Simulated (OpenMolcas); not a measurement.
# triplet SiH2: levels of theory compared

Aim: a comparison of 3 runs (USVWN5/6-31G*, ROMP2/6-31G*, ROCCSD(T)/6-31G*) of triplet SiH2. 

The calculation is run with OpenMolcas 26.06.

## (1) Starting point

SiH2: 3 atoms, total charge 0, spin state triplet. SMILES of the parent species: `[SiH2]`. The shape is that of a PBE0-D4/def2-TZVP optimisation. That shape belongs to the parent species and isn't relaxed for this state.

Bond lengths: Si1–H2 1.525 Å, Si1–H3 1.525 Å. Angles: H2–Si1–H3 91.2°.

## (2) The energy at USVWN5/6-31G(d) (spherical functions) (run 1)

mol.xyz

```xyz
3

Si    -0.491200     0.468600    -0.213600
H      0.840300     0.578600     0.522500
H     -0.349100    -1.047200    -0.308900
```

run.input

```
&gateway
baslib=$CurrDir
coord=mol.xyz
basis=6-31Gs
group=NoSym
&seward
gridinput
Grid=UltraFine
End of Grid
&scf
uhf
spin=3
ksdft=SVWN5
thresholds=1e-10 1e-07 1e-07 1e-05
prorbitals=1 1
```

The basis set 6-31G* is read from a file made from the Basis Set Exchange's data (not shown).

Run with:

```sh
$ export MOLCAS_MEM=1860
$ pymolcas run.input > run.log
```

The log of the run:

```text
--- Start Module: gateway ---
[...]
--- Stop Module: gateway /rc=_RC_ALL_IS_WELL_ ---
--- Start Module: seward ---
[...]
      Basis functions           22
--- Stop Module: seward /rc=_RC_ALL_IS_WELL_ ---
--- Start Module: scf ---
[...]
       Convergence after  15 Iterations
[...]
::    Total KS-DFT energy                            -289.3538325164
[...]
      Total spin, S                                     1.0005700108
[...]
      Total electronic charge=   16.000000
      Total            charge=   -0.000000
[...]
      Dipole Moment (debye):
      Origin of the operator (angstrom)=   -0.4417    0.4214   -0.1921
                   X= -2.3881E-01               Y=  2.2786E-01               Z= -1.0384E-01           Total=  3.4603E-01
      Quadrupole Moment (debye*angstrom):
[...]
--- Stop Module: scf /rc=_RC_ALL_IS_WELL_ ---
[...]
```

Run time: 4.5 s. Hardware: 1 thread of Arm Neoverse V1, shared host; peak memory 0.37 GiB.

## (3) A single-point energy at ROMP2/6-31G(d) (spherical functions) (run 2)

mol.xyz is that of step 2.

run.inp

```
* H2Si ROMP2
&GATEWAY
BasLib=$CurrDir
Coord=mol.xyz
Basis=6-31Gs
Group=NoSym
&SEWARD
&SCF
UHF
Spin=3
Thresholds=1e-10 1e-07 1e-07 1e-05
PrOrbitals=1 1
&RASSCF
FileOrb=$Project.UnaOrb
Spin=3
Nactel=2 0 0
Inactive=7
Ras2=2
OutOrbitals=Canonical
OrbListing=Nothing
&CASPT2
IPEA=0.0
Frozen=5
```

The basis set 6-31G* is read from a file made from the Basis Set Exchange's data (not shown).

Run with:

```sh
$ export MOLCAS_MEM=1860
$ pymolcas run.inp > run.log
```

The log of the run:

```text
--- Start Module: gateway ---
[...]
--- Stop Module: gateway /rc=_RC_ALL_IS_WELL_ ---
[...]
      Basis functions           22
[...]
       Convergence after  16 Iterations
[...]
::    Total SCF energy                               -289.9746064642
[...]
      Total spin, S                                     1.0013557922
[...]
--- Start Module: rasscf ---
[...]
      Number of active orbitals                  2
[...]
      Spin quantum number                      1.0
[...]
      Active orbitals                            2
[...]
      Number of CSFs                             1
[...]
      Number of root(s) required                 1
[...]
      Convergence after  7 iterations
[...]
      printout of CI-coefficients larger than  0.05 for root  1
      energy=    -289.973169
      conf/sym  11     Coeff  Weight
             1  uu   1.00000 1.00000
      Natural orbitals and occupation numbers for root  1
      sym 1:   1.000000   1.000000
      ************************************************************************************************************************
      *                                                    Final results                                                     *
[...]
::    RASSCF root number  1 Total energy:   -289.97316862
[...]
      Total electronic charge=   16.000000
      Total            charge=   -0.000000
[...]
      Dipole Moment (debye):
      Origin of the operator (angstrom)=   -0.4417    0.4214   -0.1921
                   X= -7.8052E-01               Y=  7.4465E-01               Z= -3.3941E-01           Total=  1.1309E+00
      Quadrupole Moment (debye*angstrom):
[...]
--- Stop Module: rasscf /rc=_RC_ALL_IS_WELL_ ---
[...]
      E2 (Variational):          -0.0602441970
      Total energy:            -290.0334128148
[...]
      Reference weight:           0.96672
[...]
::    CASPT2 Root  1     Total energy:   -290.03341281
[...]
```

Run time: 2.7 s. Hardware: 1 thread of Arm Neoverse V1, shared host; peak memory 0.37 GiB.

## (4) The energy at ROCCSD(T)/6-31G(d) (spherical functions) (run 3)

mol.xyz is that of step 3.

run.input

```
&GATEWAY
BasLib = $CurrDir
Coord = mol.xyz
Basis = 6-31Gs
Group = NoSym
&SEWARD
&SCF
UHF
Spin = 3
Thresholds = 1e-10 1e-07 1e-07 1e-05
PrOrbitals = 1 1
&RASSCF
FileOrb = $Project.UnaOrb
Spin = 3
Nactel = 2 0 0
Inactive = 7
Ras2 = 2
OutOrbitals = Canonical
OrbListing = Nothing
&MOTRA
JobIph
Frozen = 5
&CCSDT
CCT
Triples = 3
Iterations = 80
Accuracy = 1e-08
Extrapolation = 5 4
```

The basis set 6-31G* is read from a file made from the Basis Set Exchange's data (not shown).

Run with:

```sh
$ export MOLCAS_MEM=1860
$ pymolcas run.input > run.log
```

The log of the run:

```text
--- Start Module: gateway ---
[...]
--- Stop Module: gateway /rc=_RC_ALL_IS_WELL_ ---
[...]
      Basis functions           22
[...]
       Convergence after  16 Iterations
[...]
::    Total SCF energy                               -289.9746064642
[...]
      Total spin, S                                     1.0013557922
[...]
      Number of active orbitals                  2
[...]
      Spin quantum number                      1.0
[...]
      Active orbitals                            2
[...]
      Number of CSFs                             1
[...]
      Number of root(s) required                 1
[...]
      Convergence after  7 iterations
[...]
      printout of CI-coefficients larger than  0.05 for root  1
      energy=    -289.973169
      conf/sym  11     Coeff  Weight
             1  uu   1.00000 1.00000
      Natural orbitals and occupation numbers for root  1
      sym 1:   1.000000   1.000000
      ************************************************************************************************************************
      *                                                    Final results                                                     *
[...]
::    RASSCF root number  1 Total energy:   -289.97316862
[...]
      Total electronic charge=   16.000000
      Total            charge=   -0.000000
[...]
      Dipole Moment (debye):
      Origin of the operator (angstrom)=   -0.4417    0.4214   -0.1921
                   X= -7.8052E-01               Y=  7.4465E-01               Z= -3.3941E-01           Total=  1.1309E+00
      Quadrupole Moment (debye*angstrom):
[...]
--- Start Module: motra ---
[...]
      Convergence after                    16  Iterations
      Total energy (diff) :    -290.04960801      -0.00000000
[...]
 METHOD                       : CCSD+T(CCSD)+<T3(1)WT1>+<T3(1)UT2> = CCSD(T)
[...]
       CCSD     =      -290.0496080058662
[...]
```

Wall time 2.8 s (1 thread of Arm Neoverse V1, shared host); peak memory 0.37 GiB.

## (5) Overview of the runs

```tsv
run	level	integration grid	frozen core orbitals	energy (Eh)	wall time
1	USVWN5/6-31G* (spherical functions)	UltraFine	–	-289.353833	4.5 s
2	ROMP2/6-31G* (spherical functions)	–	5	-290.033413	2.7 s
3	ROCCSD(T)/6-31G* (spherical functions)	–	5	-290.051276	2.8 s
```

## (6) Outcome

| quantity | value |
| --- | --- |
| run 3: total energy | -290.05128 Eh |
| run 3: (T) correction | -1.67 mEh |

All runs together took 10 s, the longest 4.5 s.
